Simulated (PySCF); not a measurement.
C4H5FO.
Geometry (PBE0-D3(BJ)/def2-SVP, Å), atoms numbered from 1 in this order:
```
atom  x, y, z in Å
O1     2.204    0.427    0.422
C2     1.054    0.240    0.161
C3    -0.130    1.159   -0.120
C4    -1.040   -0.050    0.159
F5    -2.003   -0.281   -0.779
C6     0.169   -1.000    0.104
H7    -0.229    2.070    0.488
H8    -0.172    1.428   -1.188
H9    -1.518   -0.014    1.151
H10    0.231   -1.482   -0.886
H11    0.302   -1.762    0.886
```

A calculation gives these core lines: C 1s: 291.31 (area 2), 293.55 (area 1), 293.78 (area 1) eV; O 1s: 538.23 eV; F 1s: 692.85 eV.

The calculation used delta-SCF UKS SCAN, pcX-2 on the ionised atom, pcseg-1 elsewhere, spin-free X2C (PySCF 2.14.0). One conformer (not necessarily the lowest) at the PBE0-D3(BJ)/def2-SVP geometry, without solvent, vibrations or thermal averaging.

**Question.** Which carbon gives which C 1s line?

**Answer.** 291.31 eV: C3/C6 (sp3 carbon next to a carbonyl); 293.55 eV: C4 (sp3 C–F carbon); 293.78 eV: C2 (ketone carbonyl carbon). The listed C 1s values span 2.47 eV, from C3/C6 (bonded to 2 C and 2 H) to C2 (bonded to O (double bond) and 2 C). The widest gap between neighbouring values is 2.24 eV, between 291.31 and 293.55 eV. Summing the Pauling electronegativity differences to the bonded atoms, each weighted by its formal bond order, gives -0.70 for the lowest site and +1.78 for the highest; no listed site has a larger sum than the highest.

Bonded neighbours of each site: O1: C (double bond); C2: O (double bond) and 2 C; C3/C6: 2 C and 2 H; C4: F, 2 C and H; F5: C.

**Question.** Which photon energy gives electrons from C 1s of C3/C6 a kinetic energy of 150 eV, and what is their de Broglie wavelength?

**Answer.** hν = 291.31 + 150 = 441.31 eV, recoil neglected; λ = 12.264 Å/√(E/eV) = 1.00 Å.

The first atom of each set that the bonding makes equivalent was ionised and stands for the set.

Hardware: Arm Neoverse N1, one thread, no GPU (shared host). Cost: 58 s of wall time.
